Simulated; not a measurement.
A run for the program: U-PBE/cc-pVTZ on CHN (SMILES C#N), a point of a bond scan (R = 2.292 Å).

Input:
```yaml
crystal:
  periodic: [false, false, false]
  atoms:
    - {symbol: C, position_ang: [-0.00000000, -0.00000000, -0.49688465]}
    - {symbol: N, position_ang: [0.00000000, 0.00000000, 1.79543887]}
    - {symbol: H, position_ang: [-0.00000000, -0.00000000, -1.56363187]}
basis:
  gaussian:
    orbitals: cc-pVTZ
hamiltonian:
  xc: {name: PBE}
magnetization: {spin_polarized: true, initial_magnetization: 0}
```

The head of its log:

```
WARN dft: RAYON_NUM_THREADS=1 ignored (pool sized by the plan → 1); use --threads N
Functional definition: PBE
integrals: 0.01 GiB planned
399 factors; their error is unknown
mean field: 0.14 GiB planned
mean field evaluation 1: about -2526.2989 eV, gradient 2.1e1 eV
mean field evaluation 2: about -2436.4663 eV, gradient 8.3e1 eV
```

Task: Give the final energy of this run.

Result: -92.9791 hartree. Its determinant has ⟨S²⟩ = 2.11, a mixture of spin states.
